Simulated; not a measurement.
C$_{2}$H$_{3}$O$_{2}$ (SMILES [CH2-]OC=O), charge -1, singlet, at the geometry of the source list (a gas-phase anion, which may not be bound at this level); SVWN5/6-31G** run with an electronic-structure code.

Here is a job for the program.
Input:
```yaml
crystal:
  periodic: [false, false, false]
  atoms:
    - {symbol: C, position_ang: [-1.05528800, -0.06733800, 0.00000000]}
    - {symbol: O, position_ang: [-0.83509800, -1.26168100, 0.00000000]}
    - {symbol: O, position_ang: [-0.12407900, 0.90336900, 0.00000000]}
    - {symbol: H, position_ang: [-2.05243900, 0.39112600, 0.00000000]}
    - {symbol: C, position_ang: [1.23282000, 0.41381500, 0.00000000]}
    - {symbol: H, position_ang: [1.41704200, -0.18964400, 0.88939700]}
    - {symbol: H, position_ang: [1.41704200, -0.18964400, -0.88939700]}
basis:
  gaussian:
    orbitals: 6-31G__.json
hamiltonian:
  xc: {name: SVWN5}
total_charge: -1
scf: {lower_state_search: off}
```
The basis file holds 6-31G** in the JSON format of the Basis Set Exchange.

Task: Predict the main parts of the log of this run.

Result: 
```
Functional definition: SVWN5
these checks for a lower state are left out or cut short: stability, starts, cluster_reference, orbital_swaps, neighbouring_geometries, increment
762 factors; their error is unknown
mean field evaluation 1: about -6161.3941 eV, gradient 4.4e1 eV
mean field evaluation 2: about -6121.6785 eV, gradient 1.0e2 eV
mean field evaluation 4: about -6165.0716 eV, gradient 1.9e1 eV
mean field evaluation 8: about -6165.7617 eV, gradient 3.2e-1 eV
mean field evaluation 16: about -6165.7126 eV, gradient 1.1e-4 eV
mean field -6165.71255804 eV, -226.5857572378 hartree, gradient 1.2e-6 eV, S^2 0.000000; 0 other end points of the search recorded, 0 dependent functions left out
reference -6165.71257754 eV, -226.5857579545 hartree; 16, 16 occupied and 59, 59 virtual orbitals, 762 factors
Total energy: -6165.71257754 eV, -226.5857579545 hartree
Checks for a lower state left out: stability, starts, cluster_reference, orbital_swaps, neighbouring_geometries, increment
```
